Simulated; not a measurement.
Ideal-gas functions of `[AlH2][CH2][AlH2]` at 600 K and 1 bar, from a frequency run at PBE0-D4/def2-TZVP.

Molar mass 72.02 g/mol, point group C2v (symmetry number 2), electronic degeneracy 1, moments of inertia 24.526, 180.623, 186.643 u Å². Harmonic wavenumbers (cm⁻¹, unscaled): 96, 98, 141, 420, 421, 521, 530, 650, 690, 717, 771, 804, 837, 888, 1343, 1908, 1916, 1918, 1920, 3029, 3106.

Use S(trans) = R[1.5 ln M + 2.5 ln T − 1.1517]; rotational temperatures θ = 24.2544 K / I; S(rot) = R[ln(√π/σ · √(T³/θAθBθC)) + 1.5]; for each mode x = 1.438777 ν̃/T, S = R[x/(eˣ − 1) − ln(1 − e⁻ˣ)] and H = RT x/(eˣ − 1); 1 cm⁻¹ = 0.0119627 kJ/mol; R = 8.31446 J/(mol·K).

Question: By hand: the entropy, in J/(mol·K).

Answer: Translation 176.7. Rotation: θ = 0.9889, 0.1343, 0.13 K, giving 108.1. Vibration, mode by mode: 20.54, 20.37, 17.37, 8.60, 8.58, 6.98, 6.86, 5.42, 5.02, 4.76, 4.30, 4.04, 3.79, 3.44, 1.45, 0.48, 0.47, 0.47, 0.47, 0.05, 0.04, in all 123.5. Electronic 0.0. Sum 408.3 J/(mol·K).

Question: By hand: H − E and G − E in kJ/mol, counted from the electronic energy.

Answer: Zero-point energy ½ × 22724 × 0.0119627 = 135.9; thermal vibration 37.7; translation, rotation and pV give 4 RT = 20.0. H − E = 193.6 kJ/mol, and G − E = 193.6 − 600 × 408.3/1000 = -51.4 kJ/mol.

Vibration gives 30 % of the entropy, 58.3 J/(mol·K) of it from the modes under 150 cm⁻¹: soft modes count most, and the harmonic formula is weakest for them.

Wall-clock times of runs on this molecule (9 atoms): PBE0-D4/def2-TZVP relaxation, 12 s; PBE0-D4/def2-TZVP vibrational analysis, 80 s. They ran on 2 threads of Arm Neoverse V2. The hosts were shared, so the times are rough. The program was a development build.
